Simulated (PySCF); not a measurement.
CH5Si, charge -1, singlet, at the geometry of the source list (in this run its highest filled SCF level lies above zero, so its values depend strongly on the basis, on diffuse functions most of all); CCSD(T)/cc-pVDZ (PySCF).

Here is a job for PySCF.
```python
from pyscf import gto, scf, cc

mol = gto.Mole()
mol.atom = '''
    C     0.000000    0.198748   -0.787253
    Si    0.000000    0.198748    1.092916
    H     0.000000   -0.821014   -1.179150
    H    -0.883140    0.708629   -1.179150
    H     0.883140    0.708629   -1.179150
    H    -1.204844   -0.496869    1.615895
    H     1.204844   -0.496869    1.615895
'''
mol.basis = 'cc-pvdz'
mol.charge = -1
mol.spin = 0
mol.verbose = 4
mol.build()

mf = scf.RHF(mol)
mf.kernel()

mycc = cc.CCSD(mf)
mycc.kernel()
et = mycc.ccsd_t()
print('E(CCSD(T)) = %.10f' % (mycc.e_tot + et))
```

Q: Predict the main parts of the log of this PySCF run.

A: 
```
PySCF version 2.14.0

[INPUT] verbose = 4
[INPUT] num. atoms = 7
[INPUT] num. electrons = 26
[INPUT] charge = -1
[INPUT] spin (= nelec alpha-beta = 2S) = 0
[INPUT] symmetry False subgroup None
[INPUT] Mole.unit = angstrom
[INPUT] Symbol           X                Y                Z      unit          X                Y                Z       unit  Magmom
[INPUT]  1 C      0.000000000000   0.198748000000  -0.787253000000 AA    0.000000000000   0.375579287805  -1.487692560742 Bohr   0.0
[INPUT]  2 Si     0.000000000000   0.198748000000   1.092916000000 AA    0.000000000000   0.375579287805   2.065311917155 Bohr   0.0
[INPUT]  3 H      0.000000000000  -0.821014000000  -1.179150000000 AA    0.000000000000  -1.551491604434  -2.228270559781 Bohr   0.0
[INPUT]  4 H     -0.883140000000   0.708629000000  -1.179150000000 AA   -1.668892729648   1.339114733924  -2.228270559781 Bohr   0.0
[INPUT]  5 H      0.883140000000   0.708629000000  -1.179150000000 AA    1.668892729648   1.339114733924  -2.228270559781 Bohr   0.0
[INPUT]  6 H     -1.204844000000  -0.496869000000   1.615895000000 AA   -2.276825182825  -0.938946329787   3.053598996054 Bohr   0.0
[INPUT]  7 H      1.204844000000  -0.496869000000   1.615895000000 AA    2.276825182825  -0.938946329787   3.053598996054 Bohr   0.0

nuclear repulsion = 55.6378959245586
number of shells = 25
number of NR pGTOs = 102
number of NR cGTOs = 57
basis = cc-pvdz
ecp = {}

******** <class 'pyscf.scf.hf.RHF'> ********
method = RHF
initial guess = minao
damping factor = 0
level_shift factor = 0
DIIS = <class 'pyscf.scf.diis.CDIIS'>
diis_start_cycle = 1
diis_space = 8
diis_damp = 0
SCF conv_tol = 1e-09
SCF conv_tol_grad = None
SCF max_cycles = 50
direct_scf = True
direct_scf_tol = 1e-13
Set gradient conv threshold to 3.16228e-05
Initial guess from minao.
init E= -329.523322540672
  HOMO = -0.11242749713833  LUMO = 0.104276054850632  gap/eV = 5.89680
cycle= 1 E= -329.608509383007  delta_E= -0.0852  |g|= 0.248  |ddm|= 2.13
  HOMO = 0.0350314508247656  LUMO = 0.35305440527823  gap/eV = 8.65385
cycle= 2 E= -329.636084076969  delta_E= -0.0276  |g|= 0.0701  |ddm|= 0.45
  HOMO = -0.00289659061513925  LUMO = 0.349178198180664  gap/eV = 9.58044
cycle= 3 E= -329.638136580174  delta_E= -0.00205  |g|= 0.0213  |ddm|= 0.105
  HOMO = -5.55968263404871e-05  LUMO = 0.352239006112987  gap/eV = 9.58642
cycle= 4 E= -329.638393795991  delta_E= -0.000257  |g|= 0.00531  |ddm|= 0.0485
  HOMO = 0.000670975025529597  LUMO = 0.351782254603349  gap/eV = 9.55422
cycle= 5 E= -329.638408310107  delta_E= -1.45e-05  |g|= 0.00158  |ddm|= 0.0128
  HOMO = 0.000626660242796895  LUMO = 0.351871308679264  gap/eV = 9.55785
cycle= 6 E= -329.638410561708  delta_E= -2.25e-06  |g|= 0.00035  |ddm|= 0.00779
  HOMO = 0.000559585743715285  LUMO = 0.351871407126598  gap/eV = 9.55968
cycle= 7 E= -329.638410716015  delta_E= -1.54e-07  |g|= 7.5e-05  |ddm|= 0.00272
  HOMO = 0.00056106162408387  LUMO = 0.351870806601373  gap/eV = 9.55963
cycle= 8 E= -329.638410724149  delta_E= -8.13e-09  |g|= 2.07e-05  |ddm|= 0.000663
  HOMO = 0.000562393828406726  LUMO = 0.351870842336929  gap/eV = 9.55959
cycle= 9 E= -329.638410724829  delta_E= -6.8e-10  |g|= 4.53e-06  |ddm|= 0.000213
  HOMO = 0.000562407692172862  LUMO = 0.351870802770751  gap/eV = 9.55959
Extra cycle  E= -329.638410724852  delta_E= -2.27e-11  |g|= 2.26e-06  |ddm|= 2.6e-05
converged SCF energy = -329.638410724852

******** <class 'pyscf.cc.ccsd.CCSD'> ********
CC2 = 0
CCSD nocc = 13, nmo = 57
max_cycle = 50
direct = 0
conv_tol = 1e-07
conv_tol_normt = 1e-05
diis_space = 6
diis_start_cycle = 0
diis_start_energy_diff = 1e+09
Init t2, MP2 energy = -329.912301343883  E_corr(MP2) -0.273890619030853
Init E_corr(CCSD) = -0.27389061903533
cycle = 1  E_corr(CCSD) = -0.302817505142169  dE = -0.0289268861  norm(t1,t2) = 0.0479198
cycle = 2  E_corr(CCSD) = -0.310797084590014  dE = -0.00797957945  norm(t1,t2) = 0.0158404
cycle = 3  E_corr(CCSD) = -0.314069343487599  dE = -0.0032722589  norm(t1,t2) = 0.00627399
cycle = 4  E_corr(CCSD) = -0.314180740542742  dE = -0.000111397055  norm(t1,t2) = 0.00111601
cycle = 5  E_corr(CCSD) = -0.314107252546268  dE = 7.34879965e-05  norm(t1,t2) = 0.000421015
cycle = 6  E_corr(CCSD) = -0.314109360206441  dE = -2.10766017e-06  norm(t1,t2) = 0.000137341
cycle = 7  E_corr(CCSD) = -0.314112842961374  dE = -3.48275493e-06  norm(t1,t2) = 5.95341e-05
cycle = 8  E_corr(CCSD) = -0.314112388303167  dE = 4.54658206e-07  norm(t1,t2) = 2.63481e-05
cycle = 9  E_corr(CCSD) = -0.314112142642693  dE = 2.45660474e-07  norm(t1,t2) = 1.09714e-05
cycle = 10  E_corr(CCSD) = -0.314111916419083  dE = 2.2622361e-07  norm(t1,t2) = 2.67517e-06
cycle = 11  E_corr(CCSD) = -0.314111793602974  dE = 1.22816109e-07  norm(t1,t2) = 1.03698e-06
cycle = 12  E_corr(CCSD) = -0.314111760219483  dE = 3.33834905e-08  norm(t1,t2) = 3.66269e-07
CCSD converged
E(CCSD) = -329.9525224850711  E_corr = -0.3141117602194834
CCSD(T) correction = -0.00810138081536885
E(CCSD(T)) = -329.9606238659
```
